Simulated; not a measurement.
# AlBH (quartet): trial inputs and their diagnosis at distance B1–Al2 = 5.285 Å

4 inputs are run for AlBH (quartet) as typed; the log has to tell whether the result can be used and what must change.

Method: the settings change from run to run; program: unnamed code, Gaussian basis.

16 further runs of the same task are left out: 1 for a known fault of the program, 10 that didn't finish, 5 set aside as unsound or not needed.

## (1) The system

The geometry derives from a PBE0/def2-TZVP stationary point (not a proven minimum). One bond is set to the value named and the two fragments are kept rigid.

3 atoms, charge 0, spin multiplicity 4.

Atoms are counted from 1 here; the program's logs count them from 0.

Bond lengths: Al2–H3 1.577 Å.

## (2) Attempt 1

in.yaml reads:

```yaml
crystal:
  periodic: [false, false, false]
  atoms:
    - {symbol: B, position_ang: [0.000000, 0.000000, 4.049000]}
    - {symbol: Al, position_ang: [0.000000, 0.000000, -1.236000]}
    - {symbol: H, position_ang: [0.000000, 0.000000, -2.813000]}
basis:
  gaussian: {orbitals: STO-3G}
magnetization: {spin_polarized: false, initial_magnetization: 3}
correlation: {method: sc_nevpt2, electrons: all}
```

Started as:

```sh
$ dft run in.yaml --threads 1 --pin off --events-out ev --progress --plain --max-ram 2393MiB
```

The log of the run:

```text
Error: this correlation method needs an active space: name one as the reference
```

It took 0.03 s on 1 thread of Arm Neoverse N1, shared host.

Diagnosis: The run was refused. This method needs an active space and has none. Cure: add an active_space block.

## (3) Attempt 2

in.yaml reads:

```yaml
crystal:
  periodic: [false, false, false]
  atoms:
    - {symbol: B, position_ang: [0.000000, 0.000000, 4.049000]}
    - {symbol: Al, position_ang: [0.000000, 0.000000, -1.236000]}
    - {symbol: H, position_ang: [0.000000, 0.000000, -2.813000]}
basis:
  gaussian: {orbitals: 6-31G}
correlation: {method: fic_mrcisd_q, electrons: valence, active_space: {window: {electrons: 5, orbitals: 5}}}
magnetization: {spin_polarized: true, initial_magnetization: 3}
```

The command is unchanged.

The log of the run:

```text
Error: invalid value for `correlation.active_space`: it starts from restricted Hartree–Fock orbitals; set hamiltonian.xc: hf without magnetization.spin_polarized
```

Wall time 0.03 s (1 thread of Arm Neoverse N1, shared host).

What is wrong: The run was refused. An active space is asked on unrestricted orbitals. Fix: drop spin_polarized: true.

## (4) Attempt 3

in.yaml reads:

```yaml
crystal:
  periodic: [false, false, false]
  atoms:
    - {symbol: B, position_ang: [0.000000, 0.000000, 4.049000]}
    - {symbol: Al, position_ang: [0.000000, 0.000000, -1.236000]}
    - {symbol: H, position_ang: [0.000000, 0.000000, -2.813000]}
basis:
  gaussian: {orbitals: 6-31G}
magnetization: {spin_polarized: false, initial_magnetization: 3}
correlation: {method: mrci, electrons: outside_noble_gas}
```

Same command.

The log of the run:

```text
Error: YAML parse error: error: line 10 column 23: unknown variant `mrci`, expected one of mp2, rpa, ccsd, ccsd_t, bccd, bccd_t, ccsdt, ccsdt_q, ccsdt_q_b, ccsdtq, fci, sc_nevpt2, fic_nevpt4_sd, fic_mrcisd_q, fic_mrcisd_q_relaxed
  --> <input>:10:23
   |
 8 |   gaussian: {orbitals: 6-31G}
 9 | magnetization: {spin_polarized: false, initial_magnetization: 3}
10 | correlation: {method: mrci, electrons: outside_noble_gas}
   |                       ^ unknown variant `mrci`, expected one of mp2, rpa, ccsd, ccsd_t, bccd, bccd_t, ccsdt, ccsdt_q, ccsdt_q_b, ccsdtq, fci, sc_nevpt2, fic_nevpt4_sd, fic_mrcisd_q, fic_mrcisd_q_relaxed
```

Run time: 0.03 s. Hardware: 1 thread of Arm Neoverse N1, shared host.

Diagnosis: The run was refused. The method's name isn't one that the program knows. To mend it, name one from the list in the message.

## (5) Attempt 4

in.yaml reads:

```yaml
crystal:
  periodic: [false, false, false]
  atoms:
    - {symbol: B, position_ang: [0.000000, 0.000000, 4.049000]}
    - {symbol: Al, position_ang: [0.000000, 0.000000, -1.236000]}
    - {symbol: H, position_ang: [0.000000, 0.000000, -2.813000]}
basis:
  gaussian: {orbitals: def2-mTZVP}
magnetization: {spin_polarized: false, initial_magnetization: 3}
correlation: {method: fic_mrcisd_q, electrons: outside_noble_gas, active_space: {window: {electrons: 5, orbitals: 5}, states: [{multiplicity: 4, weights: [0]}]}}
scf: {lower_state_search: off}
```

Launched as before.

The log of the run:

```text
Error: set 0 asks for 1 states and needs as many positive weights; it has [0.0]
```

Wall time 0.03 s (1 thread of Arm Neoverse N1, shared host).

Diagnosis: The run was refused. The list of states asked for (weights, spin or count) can't be met. Cure: mend what the message names.

## (6) Summary

| attempt | level | ended | cause | time |
| --- | --- | --- | --- | --- |
| 1 | 'sc_nevpt2'/STO-3G | refused | this method needs an active space and has none | 0.03 s |
| 2 | MRCISD+Q(5,5)/6-31G | refused | an active space is asked on unrestricted orbitals | 0.03 s |
| 3 | 'mrci'/6-31G | refused | the method's name isn't one that the program knows | 0.03 s |
| 4 | MRCISD+Q(5,5)/def2-mTZVP | refused | the list of states asked for (weights, spin or count) can't be met | 0.03 s |

4 refused.
